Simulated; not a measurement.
input.yaml

```yaml
crystal:
  periodic: [false, false, false]
  atoms:
    - { symbol: H, position_ang: [0.2652, 0.9299, -0.2558] }
    - { symbol: C, position_ang: [-0.0928, -0.338, 0.2232] }
    - { symbol: Cl, position_ang: [1.0755, -1.4792, -0.3725] }
    - { symbol: Cl, position_ang: [-1.7156, -0.6667, -0.3054] }
    - { symbol: H, position_ang: [0.5115, 1.8131, -0.5959] }
    - { symbol: H, position_ang: [-0.0438, -0.2592, 1.3065] }
magnetization:
  spin_polarized: true
  initial_magnetization: 1
basis:
  gaussian: { orbitals: "6-31G*" }
hamiltonian:
  xc: pbe
relax:
  f_tol: 0.15
  max_steps: 25
  restrain:
    - { distance: [0, 4], at: 1.92, k: 30.0 }
    - { distance: [1, 0], at: 1.07, k: 30.0 }
output:
  orbitals: {}
```

Command:

```bash
$ dft run input.yaml --threads 2 --pin off --max-ram 3072MiB --backend cpu --events-out ev --progress --plain --runs-dir out
```

Hardware: 2 threads of AMD EPYC 9R14 (Zen 4), on a shared host.

Problem. Roughly how long does this run take, and how much memory?

Solution. 6 s, with a peak of 0.14 GiB, for 6 ionic steps.
